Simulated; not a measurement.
# HLiN (charge -1): molecular dynamics

Purpose: to follow the molecule's vibrations and see whether its bonds hold. The start is relaxed first. Runs: 150 steps of 0.5 fs under a Langevin thermostat at 300 K; 150 steps of 1 fs under a Langevin thermostat, set from 300 K to 600 K by a schedule. SMILES of the start: [Li][NH-].

All numbers below are computed with an electronic-structure code (RKS PBE-D4/def2-TZVP).

## (1) The system as given

Bond lengths: Li1–N2 1.618 Å, N2–H3 1.042 Å. Angles: Li1–N2–H3 154.2°.

Coordinates:

```xyz
3

Li   -1.0866    0.7168   -0.5130
N     0.2343    0.0422    0.1328
H     0.8523   -0.7589    0.3802
```

## (2) Relaxing the start

The input, input.yaml:

```yaml
crystal:
  periodic: [false, false, false]
  atoms:
    - { symbol: Li, position_ang: [-1.0866, 0.71676, -0.51298] }
    - { symbol: "N", position_ang: [0.23427, 0.04216, 0.13277] }
    - { symbol: H, position_ang: [0.85233, -0.75892, 0.3802] }
total_charge: -1
basis:
  gaussian: { orbitals: def2-TZVP }
hamiltonian:
  xc: pbe
  dispersion: d4
relax:
  f_tol: 0.02
  max_steps: 40
scf:
  lower_state_search: "off"
```

Started as:

```bash
dft run input.yaml --threads 1 --pin off --max-ram 2048MiB --backend cpu --events-out ev --progress --plain --runs-dir out
```

Output, shortened:

```text
Warning: RAYON_NUM_THREADS=1 ignored (pool sized by the plan → 1); use --threads N
[...]
Functional definition: PBE
[...]
328 factors; their error is unknown
[...]
mean field -1706.70649451 eV, -62.7203068262 hartree, gradient 1.8e-6 eV, S^2 0.000000; 0 other end points of the search recorded, 0 dependent functions left out
[...]
reference -1706.70653404 eV, -62.7203082788 hartree; 6, 6 occupied and 45, 45 virtual orbitals, 328 factors
relax step   1: F+E_penalty+E_count = -1706.73143771 eV  Δ(F+E_penalty+E_count) = +0.000e0 eV  max|allowed force component| = 1.007e0 eV/Å  Δτ_max = 0.0000 Å  (35 SCF iters, accepted)
[...]
relax step   3: F+E_penalty+E_count = -1706.77377070 eV  Δ(F+E_penalty+E_count) = -1.014e-2 eV  max|allowed force component| = 2.754e-2 eV/Å  Δτ_max = 0.0241 Å  (22 SCF iters, accepted)
[...]
relax step   4: F+E_penalty+E_count = -1706.77385179 eV  Δ(F+E_penalty+E_count) = -8.109e-5 eV  max|allowed force component| = 5.627e-3 eV/Å  Δτ_max = 0.0063 Å  (22 SCF iters, accepted)
Total energy: -1706.77389093 eV, -62.7227835988 hartree
Atom 0 at    -1.120021     0.753391    -0.527114 Å, force    -0.000115    -0.000478    -0.000116 eV/Å
Atom 1 at     0.237233     0.001896     0.129849 Å, force    -0.003305     0.005627    -0.001172 eV/Å
Atom 2 at     0.882789    -0.755286     0.397254 Å, force     0.003420    -0.005149     0.001288 eV/Å
Dipole moment:     0.270388     0.322156     0.184078 e Å
Checks for a lower state left out: stability, starts, cluster_reference, orbital_swaps, neighbouring_geometries, increment
```

Wall time 3.3 s (1 thread of Arm Neoverse N1, shared host); peak memory 0.093 GiB.

Step by step:

```csv
step,energy from step 1 (eV),largest force component (eV/Å)
1,0.0000,1.0067
2,-0.0322,0.4430
3,-0.0423,0.0275
4,-0.0424,0.0056
```

Step 1 is the start.

After: Bond lengths: Li1–N2 1.685 Å, N2–H3 1.030 Å. Angles: Li1–N2–H3 159.0°.

## (3) Run 1

150 steps of 0.5 fs under a Langevin thermostat at 300 K, from the relaxed start.

The input, input.yaml:

```yaml
crystal:
  periodic: [false, false, false]
  atoms:
    - { symbol: Li, position_ang: [-1.120021, 0.753391, -0.527114] }
    - { symbol: "N", position_ang: [0.237233, 0.001896, 0.129849] }
    - { symbol: H, position_ang: [0.882789, -0.755286, 0.397254] }
total_charge: -1
basis:
  gaussian: { orbitals: def2-TZVP }
hamiltonian:
  xc: pbe
  dispersion: d4
md:
  timestep: 0.5
  n_steps: 150
  ensemble: nvt_langevin
  temperature: 300.0
  initial_velocities: maxwell_boltzmann
  seed: 132404
  friction: 1.0
scf:
  lower_state_search: "off"
```

Started as:

```bash
dft run input.yaml --threads 1 --pin off --max-ram 2048MiB --backend cpu --events-out ev --progress --plain --runs-dir out
```

Output, shortened:

```text
Warning: RAYON_NUM_THREADS=1 ignored (pool sized by the plan → 1); use --threads N
[...]
[... 1 set-up line as earlier in the session ...]
[...]
328 factors; their error is unknown
[...]
mean field -1706.74920074 eV, -62.7218762510 hartree, gradient 7.1e-7 eV, S^2 0.000000; 0 other end points of the search recorded, 0 dependent functions left out
[...]
reference -1706.74923989 eV, -62.7218776897 hartree; 6, 6 occupied and 45, 45 virtual orbitals, 328 factors
md step     0: t =     0.00 fs  T =   200.0 K  F+E_penalty+E_count = -1706.77385178 eV  E_kin = 0.077556 eV  (31 SCF iters)
[...]
md step    19: t =     9.50 fs  T =   374.4 K  F+E_penalty+E_count = -1706.76974303 eV  E_kin = 0.145200 eV  (23 SCF iters, 3 dispersion substeps)
[...]
md step    38: t =    19.00 fs  T =   137.9 K  F+E_penalty+E_count = -1706.75259429 eV  E_kin = 0.053461 eV  (23 SCF iters, 5 dispersion substeps)
[...]
md step    57: t =    28.50 fs  T =   318.7 K  F+E_penalty+E_count = -1706.76657003 eV  E_kin = 0.123572 eV  (23 SCF iters, 5 dispersion substeps)
[...]
md step    74: t =    37.00 fs  T =   357.8 K  F+E_penalty+E_count = -1706.77266253 eV  E_kin = 0.138763 eV  (23 SCF iters, 3 dispersion substeps)
md step    75: t =    37.50 fs  T =   464.7 K  F+E_penalty+E_count = -1706.76906528 eV  E_kin = 0.180216 eV  (22 SCF iters, 3 dispersion substeps)
```

## (4) More of the same log: dynamics from the start

The log, continued, shortened:

```text
md step    76: t =    38.00 fs  T =   226.6 K  F+E_penalty+E_count = -1706.75944712 eV  E_kin = 0.087861 eV  (22 SCF iters, 3 dispersion substeps)
[...]
md step    94: t =    47.00 fs  T =   434.4 K  F+E_penalty+E_count = -1706.75366465 eV  E_kin = 0.168449 eV  (23 SCF iters, 3 dispersion substeps)
[...]
md step   112: t =    56.00 fs  T =   110.9 K  F+E_penalty+E_count = -1706.77362089 eV  E_kin = 0.043015 eV  (23 SCF iters, 3 dispersion substeps)
[...]
md step   130: t =    65.00 fs  T =   131.8 K  F+E_penalty+E_count = -1706.77053721 eV  E_kin = 0.051091 eV  (23 SCF iters, 3 dispersion substeps)
[...]
md step   148: t =    74.00 fs  T =   358.5 K  F+E_penalty+E_count = -1706.77241450 eV  E_kin = 0.139003 eV  (22 SCF iters, 3 dispersion substeps)
[...]
md step   149: t =    74.50 fs  T =   361.0 K  F+E_penalty+E_count = -1706.76970666 eV  E_kin = 0.140001 eV  (22 SCF iters, 3 dispersion substeps)
[...]
md step   150: t =    75.00 fs  T =   332.8 K  F+E_penalty+E_count = -1706.76349072 eV  E_kin = 0.129072 eV  (22 SCF iters, 3 dispersion substeps)
Total energy: -1706.76352933 eV, -62.7224028169 hartree
Atom 0 at    -1.027019     0.947625    -0.478456 Å, force     0.014486    -0.000611     0.024398 eV/Å
Atom 1 at     0.285766     0.000596     0.036274 Å, force    -0.612557     0.597663     0.056166 eV/Å
Atom 2 at     0.983534    -0.717581    -0.098808 Å, force     0.598071    -0.597052    -0.080564 eV/Å
Dipole moment:     0.127438     0.093897     0.403495 e Å
Checks for a lower state left out: stability, starts, cluster_reference, orbital_swaps, neighbouring_geometries, increment
```

Run time: 90 s. Hardware: 1 thread of Arm Neoverse N1, shared host; peak memory 0.074 GiB.

## (5) Frames and traces

The trajectory, every 6 steps (energies from step 0):

```csv
time (fs),T (K),potential energy change (meV/atom)
0.0,200,0.0
3.0,671,1.3
6.0,252,6.4
9.0,253,3.4
12.0,111,0.9
15.0,228,4.0
18.0,252,11.7
21.0,160,6.8
24.0,392,4.8
27.0,344,1.7
30.0,322,0.5
33.0,281,0.5
36.0,119,0.3
39.0,427,6.3
42.0,163,3.0
45.0,212,3.7
48.0,106,10.1
51.0,252,3.6
54.0,144,0.3
57.0,146,0.6
60.0,307,2.8
63.0,267,1.5
66.0,501,1.3
69.0,220,1.2
72.0,150,7.6
75.0,333,3.5
```

time (fs), T (K) and a bar:
```
      0.0        200 ####
      3.5        450 ################
      6.5        152 ##
     10.0        749 ##############################
     13.0        360 ###########
     16.5        467 #################
     19.5        334 ##########
     23.0        507 ##################
     26.0        419 ##############
     29.5        304 #########
     32.5        306 #########
     36.0        119 
     39.0        427 ###############
     42.5        330 ##########
     45.5        149 #
     49.0        279 ########
     52.0        228 #####
     55.5        283 ########
     58.5        193 ####
     62.0        315 #########
     65.0        132 #
     68.5        274 #######
     71.5        144 #
     75.0        333 ##########
```

## (6) Snapshots as a file

Positions (Å) and forces (eV/Å):

```xyz
3
time_fs=9.5 T=374 dE=0.0041
Li   -1.094    0.779   -0.517    0.144   -0.092    0.066
N     0.271   -0.003    0.136    0.142   -0.221    0.020
H     0.940   -0.780    0.322   -0.286    0.313   -0.086
3
time_fs=19.0 T=138 dE=0.0213
Li   -1.093    0.841   -0.514    0.377   -0.266    0.160
N     0.271   -0.002    0.126   -0.974    0.965   -0.259
H     0.953   -0.729    0.280    0.597   -0.699    0.099
3
time_fs=28.0 T=310 dE=0.0063
Li   -1.056    0.859   -0.510    0.151   -0.109    0.053
N     0.275    0.000    0.099   -0.590    0.526   -0.073
H     1.026   -0.678    0.179    0.439   -0.417    0.019
3
time_fs=37.5 T=465 dE=0.0048
Li   -1.063    0.858   -0.497   -0.131    0.085   -0.054
N     0.270    0.035    0.080    0.488   -0.449    0.095
H     1.005   -0.701    0.175   -0.357    0.364   -0.041
3
time_fs=47.0 T=434 dE=0.0202
Li   -1.040    0.872   -0.506   -0.449    0.305   -0.162
N     0.260    0.027    0.027    1.014   -0.825    0.147
H     1.049   -0.667    0.057   -0.566    0.520    0.015
3
time_fs=56.0 T=111 dE=0.0002
Li   -1.064    0.895   -0.513    0.049   -0.033    0.016
N     0.285    0.025    0.018    0.010   -0.014   -0.013
H     1.069   -0.647   -0.010   -0.059    0.048   -0.004
3
time_fs=65.5 T=89 dE=0.0037
Li   -1.051    0.942   -0.492    0.216   -0.157    0.074
N     0.280    0.001    0.035   -0.152    0.108   -0.059
H     1.050   -0.683   -0.041   -0.064    0.049   -0.014
3
time_fs=75.0 T=333 dE=0.0104
Li   -1.027    0.948   -0.478    0.015   -0.001    0.024
N     0.286    0.001    0.036   -0.613    0.598    0.056
H     0.984   -0.718   -0.099    0.598   -0.597   -0.081
```

Reading of run 1. Against a set 300 K the second half averages 279 K with a spread of 136 K. A friction of 1 per fs wipes out velocities within 1 fs: the temperature is held, but the motion is overdamped and says nothing of rates. The bonding pattern survives the run.

## (7) Run 2

150 steps of 1 fs under a Langevin thermostat, set from 300 K to 600 K by a schedule, starting from the last frame of an earlier run, with new velocities.

The input, input.yaml:

```yaml
crystal:
  periodic: [false, false, false]
  atoms:
    - { symbol: Li, position_ang: [-1.027019, 0.947625, -0.478456] }
    - { symbol: "N", position_ang: [0.285766, 0.000596, 0.036274] }
    - { symbol: H, position_ang: [0.983534, -0.717581, -0.098808] }
total_charge: -1
basis:
  gaussian: { orbitals: def2-TZVP }
hamiltonian:
  xc: pbe
  dispersion: d4
md:
  timestep: 1.0
  n_steps: 150
  ensemble: nvt_langevin
  temperature: 300.0
  initial_velocities: maxwell_boltzmann
  seed: 89868
  friction: 0.05
  temperature_schedule:
    - { n_steps: 37, end_temperature: 300.0 }
    - { n_steps: 113, end_temperature: 600.0 }
scf:
  lower_state_search: "off"
```

Started as:

```bash
dft run input.yaml --threads 1 --pin off --max-ram 2048MiB --backend cpu --events-out ev --progress --plain --runs-dir out
```

Output, shortened:

```text
Warning: RAYON_NUM_THREADS=1 ignored (pool sized by the plan → 1); use --threads N
[...]
[... 1 set-up line as earlier in the session ...]
[...]
328 factors; their error is unknown
[...]
mean field -1706.73904117 eV, -62.7215028938 hartree, gradient 1.1e-6 eV, S^2 0.000000; 0 other end points of the search recorded, 0 dependent functions left out
[...]
reference -1706.73907979 eV, -62.7215043131 hartree; 6, 6 occupied and 45, 45 virtual orbitals, 328 factors
md step     0: t =     0.00 fs  T =   200.0 K (target 300.0 K)  F+E_penalty+E_count = -1706.76349097 eV  E_kin = 0.077556 eV  (31 SCF iters)
[...]
md step    18: t =    18.00 fs  T =   173.6 K (target 300.0 K)  F+E_penalty+E_count = -1706.76703611 eV  E_kin = 0.067322 eV  (22 SCF iters, 5 dispersion substeps)
[...]
md step    36: t =    36.00 fs  T =   234.9 K (target 300.0 K)  F+E_penalty+E_count = -1706.77077174 eV  E_kin = 0.091079 eV  (23 SCF iters, 5 dispersion substeps)
[...]
md step    54: t =    54.00 fs  T =   172.4 K (target 343.8 K)  F+E_penalty+E_count = -1706.73152840 eV  E_kin = 0.066862 eV  (22 SCF iters, 5 dispersion substeps)
[...]
md step    72: t =    72.00 fs  T =   550.1 K (target 391.6 K)  F+E_penalty+E_count = -1706.65896599 eV  E_kin = 0.213325 eV  (21 SCF iters, 5 dispersion substeps)
md step    73: t =    73.00 fs  T =   562.6 K (target 394.2 K)  F+E_penalty+E_count = -1706.72994038 eV  E_kin = 0.218146 eV  (21 SCF iters, 5 dispersion substeps)
md step    74: t =    74.00 fs  T =   574.6 K (target 396.9 K)  F+E_penalty+E_count = -1706.72159931 eV  E_kin = 0.222816 eV  (22 SCF iters, 5 dispersion substeps)
```

## (8) The output, continued: dynamics from the last frame of an earlier run

Output, continued, shortened:

```text
md step    75: t =    75.00 fs  T =   372.0 K (target 399.6 K)  F+E_penalty+E_count = -1706.66378241 eV  E_kin = 0.144246 eV  (22 SCF iters, 5 dispersion substeps)
[...]
md step    94: t =    94.00 fs  T =   283.6 K (target 450.0 K)  F+E_penalty+E_count = -1706.73357094 eV  E_kin = 0.109992 eV  (21 SCF iters, 7 dispersion substeps)
[...]
md step   113: t =   113.00 fs  T =   330.8 K (target 500.4 K)  F+E_penalty+E_count = -1706.73776775 eV  E_kin = 0.128266 eV  (23 SCF iters, 7 dispersion substeps)
[...]
md step   132: t =   132.00 fs  T =   779.8 K (target 550.9 K)  F+E_penalty+E_count = -1706.76938298 eV  E_kin = 0.302388 eV  (22 SCF iters, 5 dispersion substeps)
[...]
md step   149: t =   149.00 fs  T =   651.8 K (target 596.0 K)  F+E_penalty+E_count = -1706.73121814 eV  E_kin = 0.252744 eV  (23 SCF iters, 7 dispersion substeps)
[...]
md step   150: t =   150.00 fs  T =   642.1 K (target 598.7 K)  F+E_penalty+E_count = -1706.74782997 eV  E_kin = 0.248980 eV  (22 SCF iters, 7 dispersion substeps)
Total energy: -1706.74786841 eV, -62.7218272887 hartree
Atom 0 at    -0.226191     1.468664     0.047020 Å, force     0.157789    -0.660083    -0.130327 eV/Å
Atom 1 at     0.195185    -0.182246    -0.381916 Å, force    -0.183233     0.949163     0.019224 eV/Å
Atom 2 at     0.344344    -1.183373    -0.232297 Å, force     0.025444    -0.289080     0.111102 eV/Å
Dipole moment:     0.132345    -0.078017    -0.453365 e Å
Checks for a lower state left out: stability, starts, cluster_reference, orbital_swaps, neighbouring_geometries, increment
```

Wall time 90 s (1 thread of Arm Neoverse N1, shared host); peak memory 0.076 GiB.

## (9) Frames and traces

The trajectory, every 6 steps (energies from step 0):

```csv
time (fs),T (K),potential energy change (meV/atom)
0.0,200,0.0
6.0,77,-0.7
12.0,72,3.3
18.0,174,-1.2
24.0,258,2.2
30.0,160,2.3
36.0,235,-2.4
42.0,116,-1.0
48.0,193,-1.6
54.0,172,10.7
60.0,159,13.3
66.0,163,36.7
72.0,550,34.8
78.0,709,34.3
84.0,561,2.7
90.0,520,3.9
96.0,224,14.0
102.0,245,16.4
108.0,351,10.9
114.0,346,5.3
120.0,303,1.7
126.0,512,-1.9
132.0,780,-2.0
138.0,558,0.9
144.0,532,7.4
150.0,642,5.2
```

time (fs), T (K) and a bar:
```
      0.0        200 ######
      7.0         66 
     13.0        168 #####
     20.0        194 ######
     26.0        149 ####
     33.0        222 #######
     39.0        190 ######
     46.0        123 ###
     52.0        233 ########
     59.0        240 ########
     65.0        151 ####
     72.0        550 #######################
     78.0        709 ##############################
     85.0        592 #########################
     91.0        497 ####################
     98.0        198 ######
    104.0        341 #############
    111.0        253 #########
    117.0        312 ###########
    124.0        476 ###################
    130.0        707 ##############################
    137.0        519 #####################
    143.0        515 #####################
    150.0        642 ###########################
```

## (10) Positions and forces

Positions (Å) and forces (eV/Å):

```xyz
3
time_fs=19.0 T=279 dE=-0.0042
Li   -0.936    1.011   -0.521   -0.274    0.258   -0.112
N     0.238   -0.006    0.058    0.328   -0.364    0.069
H     0.873   -0.822    0.067   -0.054    0.107    0.043
3
time_fs=38.0 T=187 dE=-0.0071
Li   -0.894    1.024   -0.546   -0.013    0.019    0.001
N     0.173   -0.120    0.090    0.263   -0.394   -0.021
H     0.762   -0.981    0.080   -0.250    0.375    0.020
3
time_fs=56.0 T=74 dE=0.0540
Li   -0.879    1.103   -0.476    0.073   -0.084    0.059
N     0.159   -0.143    0.119    0.934   -1.328   -0.546
H     0.772   -1.000   -0.159   -1.007    1.412    0.486
3
time_fs=75.0 T=372 dE=0.0997
Li   -0.899    1.144   -0.417   -0.546    0.673   -0.175
N     0.036   -0.131    0.072    2.057   -1.733   -0.563
H     0.868   -0.760   -0.266   -1.510    1.060    0.739
3
time_fs=94.0 T=284 dE=0.0299
Li   -0.858    1.345   -0.280    0.275   -0.531    0.081
N    -0.028   -0.230   -0.035   -0.311    0.553   -0.092
H     0.911   -0.566    0.234    0.036   -0.022    0.010
3
time_fs=112.0 T=349 dE=0.0267
Li   -0.678    1.402   -0.163    0.102   -0.273    0.009
N     0.014   -0.204   -0.096    0.900   -0.251    0.123
H     0.943   -0.714    0.026   -1.003    0.524   -0.132
3
time_fs=131.0 T=629 dE=-0.0083
Li   -0.467    1.436   -0.009   -0.086    0.210    0.019
N     0.078   -0.128   -0.199    0.075   -0.164   -0.011
H     0.701   -0.945   -0.125    0.011   -0.046   -0.008
3
time_fs=150.0 T=642 dE=0.0157
Li   -0.226    1.469    0.047    0.158   -0.660   -0.130
N     0.195   -0.182   -0.382   -0.183    0.949    0.019
H     0.344   -1.183   -0.232    0.025   -0.289    0.111
```

Reading of run 2. The set-point goes from 300 to 600 K in 150 fs, and the last tenth of the run averages 572 K. Such a rate, of order 10^15 K/s, is far beyond any furnace or quench. The bonding pattern survives the run.

## (11) What came out

| quantity | value |
| --- | --- |
| relaxation of the start | 3 moves, 0.042 eV lower |
| run 1: length | 150 steps of 0.5 fs |
| run 1: temperature, first and last step | 200 and 333 K |
| run 1: temperature, second half | mean 279 K, from 58 to 736 K |
| run 1: potential energy, second half | +3 meV/atom from this run's first step |
| run 1: bonds formed or broken | 0 |
| run 2: length | 150 steps of 1 fs |
| run 2: temperature, first and last step | 200 and 642 K |
| run 2: temperature, second half | mean 469 K, from 159 to 854 K |
| run 2: potential energy, second half | +8 meV/atom from this run's first step |
| run 2: bonds formed or broken | 0 |

**Reading.** Mean temperatures of the second halves: 279 K, 469 K. No bond formed or broke in any run. Averages from a run of 150 fs with 3 atoms are rough. The nuclei move classically, without zero-point motion, which matters most for hydrogen.
